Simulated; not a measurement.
A run for the program: R-RI-MP2/aug-cc-pVQZ on CH3F (SMILES CF) with ghost functions. Files ending in .json are basis or fitting sets from the Basis Set Exchange.

Input:
```yaml
crystal:
  periodic: [false, false, false]
  atoms:
    - {symbol: C, position_ang: [-0.08324116, 0.48591725, -0.50535480]}
    - {symbol: F, position_ang: [-0.15483518, -0.67060525, 0.28178622]}
    - {symbol: H, position_ang: [0.83967750, 0.44876088, -1.08227253]}
    - {symbol: H, position_ang: [-0.94935309, 0.50293220, -1.16531418]}
    - {symbol: H, position_ang: [-0.08756066, 1.35383493, 0.15366398]}
basis:
  gaussian:
    orbitals: aug-cc-pVQZ
    fitting: {mean_field: def2-universal-JKFIT, correlation: aug-cc-pVQZ-RIFIT.json}
    ghost_atoms:
      - {symbol: C, position_ang: [-0.26562231, -0.19289123, 3.32684580]}
      - {symbol: N, position_ang: [-0.29742533, 0.20144683, 4.40307887]}
      - {symbol: H, position_ang: [-0.23519837, -0.54737093, 2.31566867]}
magnetization: {spin_polarized: false}
correlation: {method: mp2, electrons: outside_noble_gas}
scf: {lower_state_search: off}
```

The log:

```
WARN dft: RAYON_NUM_THREADS=1 ignored (pool sized by the plan → 1); use --threads N
Functional definition: HF
these checks for a lower state are left out or cut short: stability, starts, cluster_reference, orbital_swaps, neighbouring_geometries, increment
integrals: 0.75 GiB planned
376 factors; integrals over basis functions are off by at most 3.9e0 eV
mean field: 1.21 GiB planned
mean field evaluation 1: about -3784.2996 eV, gradient 2.2e1 eV
mean field evaluation 2: about -3785.0985 eV, gradient 1.1e1 eV
mean field evaluation 4: about -3785.2710 eV, gradient 4.1e-1 eV
mean field -3785.27161567 eV, -139.1061661264 hartree, gradient 1.3e-6 eV, S^2 0.000000; 0 other end points of the search recorded, 0 dependent functions left out
2 core orbitals not correlated
992 factors; their error is unknown
reference -3785.27161567 eV, -139.1061661264 hartree; 7, 7 occupied and 495, 495 virtual orbitals, 992 factors
second order -12.92649885 eV of doubles, -0.00000000 eV of singles
Total energy: -3798.19811451 eV, -139.5812061971 hartree
Checks for a lower state left out: stability, starts, cluster_reference, orbital_swaps, neighbouring_geometries, increment
```

Self-consistency was reached.

Cost: about 11 core-seconds (a rough figure).
